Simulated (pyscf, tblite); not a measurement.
**Routes from F–Ga [singlet] + hydrogen chloride (HCl)**

Candidate steps break at most two bonds and form at most two. Each was searched with GFN2-xTB (tblite) first. PySCF, gas phase, ωB97X-D3(BJ)/def2-SVP geometries. Correlated levels are frozen-core, on RHF or UHF. ΔMP2 is the change of the MP2 total energy from the triple- to the quadruple-zeta basis. Energies: CCSD(T)/def2-TZVPP + ΔMP2(QZVPP), eV, from the separated reactants, singlet surface; ΔG‡ with ideal gas, 1 atm, RRHO with modes under 100 cm⁻¹ raised to 100, one conformer, R ln 2 for chiral ones without a mode under 150 cm⁻¹.

```tsv
products	type	ΔE‡	ΔE	ΔG‡ 298 K	ΔG‡ 900 K	ν‡ (cm⁻¹)
Cl–Ga [singlet] + HF	four-centre exchange	-0.01	-0.22	0.32	1.11	411i
F–GaH–Cl	insertion	1.41	-1.02	1.71	2.43	1253i
```

Row 1: On the reactant side the descent ends in a complex, 0.31 eV under the separated species and 0.15 eV under the saddle at ωB97X-D3(BJ)/def2-TZVP. On the product side the descent ends in a bound adduct, 0.35 eV under the separated species and 0.47 eV under the saddle at ωB97X-D3(BJ)/def2-TZVP. 

Candidates for which no direct saddle was found, with how the search ended (this doesn't prove that none exists):
- GaH + F–Cl: search ended on a saddle between other species

Plain bond fissions and candidates not yet searched are not listed, and one of them may be faster. Each barrier is that of the saddle found; lower ones may exist. The CCSD(T) − MP2 part came from the unnamed code, without density fitting, on the same reference. The frozen core leaves the outer d or s,p core shells of the metals and heavy elements correlated in the MP2 and CC values, and def2-TZVPP describes them poorly, which can shift differences by a few kcal/mol. Elements up to Kr have no core potential and no relativistic terms here.
